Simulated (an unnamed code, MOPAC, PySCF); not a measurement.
Complex: C2H4 (SMILES C=C) (first 6 atoms) with C2H2 (SMILES C#C); geometry from B3LYP-D3(BJ)/def2-TZVP, rigid monomers moved along the line of their centres of mass till C2···H9 is 4.97 Å.
(charge 0, multiplicity 1):
```xyz
10

C     -0.3878    -0.5642    -0.4190
C      0.3435     0.5412    -0.4330
H      0.0664    -1.5477    -0.4226
H     -1.4705    -0.5308    -0.4056
H     -0.1107     1.5247    -0.4318
H      1.4262     0.5077    -0.4487
C      0.0539     0.0270     5.5677
C      0.0692     0.0353     6.7650
H      0.0413     0.0183     4.5024
H      0.0818     0.0440     7.8275
```

Counterpoise-corrected where a basis set is named; no monomer relaxation. Rows marked so take none.

Frozen-core correlation. CBS: X⁻³ extrapolation of the correlation energy, Hartree–Fock from the larger set. Rows in 6-31G* carry no dispersion term and start afresh at each structure (6-31G* with six Cartesian d functions). MP2/6-31G* freezes PySCF's default core. The state that AM1, PM3, PM6, PM7 reach isn't checked; PM7 holds dispersion and hydrogen-bond terms.

Codes used: unnamed code (Gaussian orbitals); MOPAC for AM1, PM3, PM6, PM7 (differences of heats of formation); PySCF for 6-31G* rows, the dispersion terms. Values without a source in brackets are computed.

Other levels give for the interaction energy: PBE/def2-TZVPPD -0.18; B3LYP/def2-TZVPPD -0.15; B3LYP-D3(BJ)/def2-TZVPPD -0.22; wB97M-V/def2-TZVPPD -0.24; MP2/CBS(aug-cc-pVDZ, aug-cc-pVTZ) + ΔCCSD(T)/aug-cc-pVDZ -0.23 kcal/mol.

Q: What do these common cheap choices give for the same quantity: AM1, PM3, PM6, PM7, BP86/6-31G* (no counterpoise), B3LYP/6-31G* (no counterpoise), MP2/6-31G*, MP2/6-31G* (no counterpoise)?

A: AM1 -0.04; PM3 -0.03; PM6 -0.05; PM7 -0.14; BP86/6-31G* (no counterpoise) -0.15; B3LYP/6-31G* (no counterpoise) -0.15; MP2/6-31G* -0.17; MP2/6-31G* (no counterpoise) -0.19 kcal/mol. They span -0.19 to -0.03 kcal/mol.

The unnamed code is a quantum-chemistry and plane-wave program.
